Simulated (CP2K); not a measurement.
# U-revPBE-D3(BJ)/TZV2P-MOLOPT-PBE-GTH (core potential) run of LiO (lithium oxide)

What is the energy change on altering one bond length of LiO (lithium oxide) at U-revPBE-D3(BJ)/TZV2P-MOLOPT-PBE-GTH (core potential)? 

The calculation is run with CP2K 2026.2.

1 further run of the same task is left out (set aside as unsound or not needed).

### 1 Starting point

LiO has 2 atoms, charge 0, and is taken as a doublet. SMILES: `[Li][O]`. The coordinates come from a PBE0-D4/def2-TZVP relaxation.

Bond lengths: Li1–O2 1.681 Å.

### 2 The energy at U-revPBE-D3(BJ)/TZV2P-MOLOPT-PBE-GTH (core potential)

File job.inp:

```
&global
   project_name job
   run_type ENERGY
   print_level MEDIUM
&end
&force_eval
   method Quickstep
   &dft
      basis_set_file_name BASIS_MOLOPT_UZH
      potential_file_name POTENTIAL_UZH
      charge 0
      multiplicity 2
      uks T
      &qs
         method GPW
         eps_default 1.0E-10
      &end
      &mgrid
         cutoff 400
         rel_cutoff 50
         ngrids 4
      &end
      &poisson
         periodic NONE
         poisson_solver MULTIPOLE
      &end
      &scf
         scf_guess ATOMIC
         eps_scf 1.0E-06
         max_scf 40
         &ot ON
            minimizer CG
            preconditioner FULL_ALL
         &end
         &outer_scf
            eps_scf 1.0E-06
            max_scf 5
         &end
      &end
      &xc
         &xc_functional
            &pbe
               parametrization REVPBE
            &end
         &end
         &vdw_potential
            potential_type PAIR_POTENTIAL
            &pair_potential
               type DFTD3(BJ)
               parameter_file_name dftd3.dat
               reference_functional revPBE
               r_cutoff 15
            &end
         &end
      &end
      &print
         &moments
            periodic F
            reference COM
            max_moment 1
         &end
         &mo_cubes
            nlumo 3
            nhomo -1
            write_cube F
         &end
         &hirshfeld OFF
         &end
      &end
   &end
   &subsys
      &cell
         abc [angstrom] 9.4 9.4 11.1
         periodic NONE
      &end
      &coord
         Li     0.000000     0.000000    -0.057440
         O      0.000000     0.000000     1.623240
      &end
      &topology
         &center_coordinates
         &end
      &end
      &kind Li
         basis_set TZV2P-MOLOPT-PBE-GTH-q3
         potential GTH-PBE-q3
      &end
      &kind O
         basis_set TZV2P-MOLOPT-PBE-GTH-q6
         potential GTH-PBE-q6
      &end
   &end
&end
```

Started as:

```
$ OMP_NUM_THREADS=1 cp2k.psmp -i job.inp > job.out 2>&1
```

Output:

```text
CP2K| version string:                                       CP2K version 2026.2
[...]
 GLOBAL| Method name                                                        CP2K
[...]
 GLOBAL| Run type                                                         ENERGY
[...]
 DFT| Spin unrestricted (spin-polarized) Kohn-Sham calculation               UKS
 DFT| Multiplicity                                                             2
[...]
 DFT| Charge                                                                   0
[...]
 FUNCTIONAL| PBE:
[...]
 QS| Method:                                                                 GPW
[...]
 QS| Density cutoff [a.u.]:                                                200.0
[...]
 QS| Relative density cutoff [a.u.]:                                        25.0
[...]
                             - Atoms:                                          2
[...]
                             - Spherical basis functions:                     44
[...]
 Number of electrons:                                                          5
[...]
     1 OT CG       0.15E+00    1.5     0.14540176       -22.0683203687 -2.21E+01
[...]
    32 OT CG       0.22E+00    1.6     0.00000092       -23.4504597599 -1.15E-10
  *** SCF run converged in    32 steps ***
[...]
  Overlap energy of the core charge distribution:               0.00000000006901
  Self energy of the core charge distribution:                -47.89281914663098
  Core Hamiltonian energy:                                     12.08330432508322
  Hartree energy:                                              17.72029294273700
  Exchange-correlation energy:                                 -5.36040303494676
  Dispersion energy:                                           -0.00083484618867
  Total energy:                                               -23.45045975987718
[...]
                     Mulliken Population Analysis
 #  Atom  Element  Kind  Atomic population (alpha,beta) Net charge  Spin moment
       1     Li       1         1.093050     1.079615     0.827335     0.013435
       2     O        2         3.906950     2.920385    -0.827335     0.986565
 # Total charge and spin        5.000000     4.000000     0.000000     1.000000
[...]
  Dipole moment [Debye]
    X=  0.1164639E-05 Y=  0.6585778E-05 Z= -0.6263455E+01  Total=      6.2634549
[...]
 WARNING : did not converge in ot_eigensolver
 number of iterations          299  exceeded maximum
 current gradient / target gradient   1.6204511431620049E-005  /    1.0000000000000001E-005
[...]
 WARNING : did not converge in ot_eigensolver
 number of iterations          299  exceeded maximum
 current gradient / target gradient   9.7289318506885454E-005  /    1.0000000000000001E-005
[...]
 HOMO - LUMO gap [eV] :    1.204377
 ENERGY| Total FORCE_EVAL ( QS ) energy [hartree]            -23.450459759877177
[...]
```

Wall time 3.2 min (1 thread of Arm Neoverse V2, shared host); peak memory 1 GiB.

### 3 The distorted shape

File gas.inp:

```
&FORCE_EVAL
 METHOD QS
 &DFT
  BASIS_SET_FILE_NAME BASIS_MOLOPT_UZH
  POTENTIAL_FILE_NAME POTENTIAL_UZH
  CHARGE 0
  MULTIPLICITY 2
  UKS T
  &QS
   METHOD GPW
   EPS_DEFAULT 1.0E-10
  &END QS
  # plane-wave cutoff in Ry
  &MGRID
   CUTOFF 400
   REL_CUTOFF 50
   NGRIDS 4
  &END MGRID
  # no periodic images
  &POISSON
   PERIODIC NONE
   POISSON_SOLVER MULTIPOLE
  &END POISSON
  # self-consistent field
  &SCF
   SCF_GUESS ATOMIC
   EPS_SCF 1.0E-06
   MAX_SCF 50
   &OT ON
    MINIMIZER DIIS
    PRECONDITIONER FULL_ALL
   &END OT
   &OUTER_SCF
    EPS_SCF 1.0E-06
    MAX_SCF 8
   &END OUTER_SCF
  &END SCF
  # exchange and correlation
  &XC
   &XC_FUNCTIONAL
    &PBE
     PARAMETRIZATION REVPBE
    &END PBE
   &END XC_FUNCTIONAL
   &VDW_POTENTIAL
    POTENTIAL_TYPE PAIR_POTENTIAL
    &PAIR_POTENTIAL
     TYPE DFTD3(BJ)
     PARAMETER_FILE_NAME dftd3.dat
     REFERENCE_FUNCTIONAL revPBE
     R_CUTOFF 15
    &END PAIR_POTENTIAL
   &END VDW_POTENTIAL
  &END XC
  # extra output
  &PRINT
   &MOMENTS
    PERIODIC F
    REFERENCE COM
    MAX_MOMENT 1
   &END MOMENTS
   &MO_CUBES
    NLUMO 1
    NHOMO -1
    WRITE_CUBE F
   &END MO_CUBES
   &HIRSHFELD OFF
   &END HIRSHFELD
  &END PRINT
 &END DFT
 &SUBSYS
  # box in angstrom
  &CELL
   ABC [angstrom] 9.4 9.4 12.4
   PERIODIC NONE
  &END CELL
  &COORD
   SCALED T
   Li   0.50000000   0.50000000   0.37801613
   O    0.50000000   0.50000000   0.62198387
  &END COORD
  &KIND Li
   BASIS_SET TZV2P-MOLOPT-PBE-GTH-q3
   POTENTIAL GTH-PBE-q3
  &END KIND
  &KIND O
   BASIS_SET TZV2P-MOLOPT-PBE-GTH-q6
   POTENTIAL GTH-PBE-q6
  &END KIND
 &END SUBSYS
&END FORCE_EVAL

&GLOBAL
 PROJECT gas
 RUN_TYPE ENERGY
 PRINT_LEVEL MEDIUM
&END GLOBAL
```

Started as:

```
$ OMP_NUM_THREADS=1 cp2k.psmp -i gas.inp -o gas.out
```

Output:

```text
CP2K| version string:                                       CP2K version 2026.2
[...]
 GLOBAL| Method name                                                        CP2K
[...]
 GLOBAL| Run type                                                         ENERGY
[...]
 DFT| Spin unrestricted (spin-polarized) Kohn-Sham calculation               UKS
 DFT| Multiplicity                                                             2
[...]
 DFT| Charge                                                                   0
[...]
 FUNCTIONAL| PBE:
[...]
 QS| Method:                                                                 GPW
[...]
 QS| Density cutoff [a.u.]:                                                200.0
[...]
 QS| Relative density cutoff [a.u.]:                                        25.0
[...]
                             - Atoms:                                          2
[...]
                             - Spherical basis functions:                     44
[...]
 Number of electrons:                                                          5
[...]
     1 OT DIIS     0.15E+00    1.8     0.14532955       -22.1183218501 -2.21E+01
[...]
    29 OT DIIS     0.15E+00    2.0     0.00000088       -23.3789360835 -3.39E-09
  *** SCF run converged in    29 steps ***
[...]
  Overlap energy of the core charge distribution:               0.00000000000000
  Self energy of the core charge distribution:                -47.89281914663098
  Core Hamiltonian energy:                                     11.86220014272509
  Hartree energy:                                              17.90233968082356
  Exchange-correlation energy:                                 -5.24884112183249
  Dispersion energy:                                           -0.00181563857592
  Total energy:                                               -23.37893608349074
[...]
                     Mulliken Population Analysis
 #  Atom  Element  Kind  Atomic population (alpha,beta) Net charge  Spin moment
       1     Li       1         1.055138     1.408714     0.536148    -0.353576
       2     O        2         3.944862     2.591286    -0.536148     1.353576
 # Total charge and spin        5.000000     4.000000     0.000000     1.000000
[...]
  Dipole moment [Debye]
    X= -0.9243612E-04 Y=  0.2410798E-04 Z= -0.8071956E+01  Total=      8.0719556
[...]
 HOMO - LUMO gap [eV] :    0.477799
 ENERGY| Total FORCE_EVAL ( QS ) energy [hartree]            -23.378936083490743
[...]
```

Wall time 2.6 min (1 thread of Arm Neoverse V2, shared host); peak memory 1.1 GiB.

### 4 Outcome

At U-revPBE-D3(BJ)/TZV2P-MOLOPT-PBE-GTH (core potential):

| quantity | value |
| --- | --- |
| first shape: total energy | -23.45046 Eh |
| first shape: dipole moment | 6.26 D |
| first shape: HOMO energy (highest over α and β) | -4.22 eV |
| first shape: LUMO energy (lowest over α and β) | -3.01 eV |
| first shape: dispersion energy | -2.19 kJ/mol |
| first shape: ⟨S²⟩ | 0.754 |
| distorted shape: total energy | -23.37894 Eh |
| distorted shape: dipole moment | 8.07 D |
| distorted shape: HOMO energy (highest over α and β) | -3.55 eV |
| distorted shape: LUMO energy (lowest over α and β) | -3.07 eV |
| distorted shape: dispersion energy | -4.77 kJ/mol |
| distorted shape: ⟨S²⟩ | 0.993 |
| energy change with the Li1–O2 bond stretched from 1.681 to 3.025 Å | 1.946 eV |

In words: With the Li1–O2 bond stretched from 1.681 to 3.025 Å the energy rises by 1.95 eV (45 kcal/mol). The first shape isn't relaxed at this level, so the change isn't measured from a minimum. ⟨S²⟩ (distorted shape) is 0.99 where a pure doublet has 0.75: the reference is spin-contaminated.
